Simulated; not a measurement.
Input file for the program: R-BLYP/def2-TZVPPD on Si2H6 (SMILES [SiH3][SiH3]). Files ending in .json are basis or fitting sets from the Basis Set Exchange.

Input:
```yaml
crystal:
  periodic: [false, false, false]
  atoms:
    - {symbol: Si, position_ang: [0.77349540, -1.00939328, 3.72370375]}
    - {symbol: Si, position_ang: [-0.75512089, 0.76688837, 3.82268105]}
    - {symbol: H, position_ang: [2.06809282, -0.62673224, 4.33647621]}
    - {symbol: H, position_ang: [1.04301040, -1.40128956, 2.31334981]}
    - {symbol: H, position_ang: [0.24234578, -2.20247750, 4.42540977]}
    - {symbol: H, position_ang: [-0.98764606, 1.11709783, 5.24542501]}
    - {symbol: H, position_ang: [-2.04251371, 0.37153299, 3.20694582]}
    - {symbol: H, position_ang: [-0.21329072, 1.95068246, 3.11714462]}
basis:
  gaussian:
    orbitals: def2-TZVPPD.json
hamiltonian:
  xc: {name: BLYP}
scf: {lower_state_search: off}
```

Output:

```
Functional definition: BLYP
[...]
these checks for a lower state are left out or cut short: stability, starts, cluster_reference, orbital_swaps, neighbouring_geometries, increment
integrals: 0.10 GiB planned
964 factors; their error is unknown
mean field: 0.76 GiB planned
mean field evaluation 1: about -15850.9688 eV, gradient 2.0e1 eV
mean field evaluation 2: about -15852.1127 eV, gradient 1.1e1 eV
mean field evaluation 4: about -15852.5967 eV, gradient 5.6e-1 eV
mean field evaluation 8: about -15852.5655 eV, gradient 3.9e-1 eV
mean field evaluation 16: about -15852.5657 eV, gradient 5.4e-6 eV
mean field -15852.56572567 eV, -582.5710451634 hartree, gradient 5.4e-6 eV, S^2 0.000000; 0 other end points of the search recorded, 0 dependent functions left out
reference -15852.56609538 eV, -582.5710587499 hartree; 17, 17 occupied and 181, 181 virtual orbitals, 964 factors
Total energy: -15852.56609538 eV, -582.5710587499 hartree
Checks for a lower state left out: stability, starts, cluster_reference, orbital_swaps, neighbouring_geometries, increment
```

The calculation finished and met its thresholds.

Cost: very roughly 1.4 core-seconds.
